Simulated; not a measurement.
Mulliken charges of C₃H₅ClO (`C=C(Cl)OC`) from B3LYP/def2-TZVPP (PBE0-D4/def2-TZVP geometry).

```tsv
atom	x (Å)	y (Å)	z (Å)	charge (e)
C1	0.645	-1.663	-0.633	-0.261
C2	-0.069	-0.779	0.045	0.210
Cl3	-1.780	-1.015	0.301	-0.118
O4	0.461	0.292	0.641	-0.269
C5	-0.161	1.546	0.401	-0.130
H6	1.701	-1.480	-0.784	0.109
H7	0.196	-2.568	-1.013	0.118
H8	0.447	2.285	0.919	0.123
H9	-1.178	1.563	0.796	0.113
H10	-0.179	1.768	-0.670	0.106
```

Question: By hand: the dipole of these point charges (1 e Å = 4.8032 D).

Answer: Σ q r = (0.036, 0.291, -0.158) e Å, of length 0.333 e Å = 1.60 D.

Question: How does the dipole of the full density compare? (An estimate is asked.)

Answer: Computed: (0.061, 0.264, -0.114) e Å, 1.41 D; the point charges give 1.13 times that, at 8° from its direction.

Point charges leave out the atoms' own dipoles, such as those of lone pairs, and Mulliken's split depends on the basis, so the close match here is no proof of good charges.

B3LYP here is the variant with VWN-RPA as its local correlation; programs differ in this.

Wall times of runs on this molecule (10 atoms): PBE0-D4/def2-TZVPP single point, 2.1 s; PBE0-D4/def2-TZVP relaxation, 26 s. They ran on 4 threads of Arm Neoverse V2. The hosts were shared, and the program was a development build.
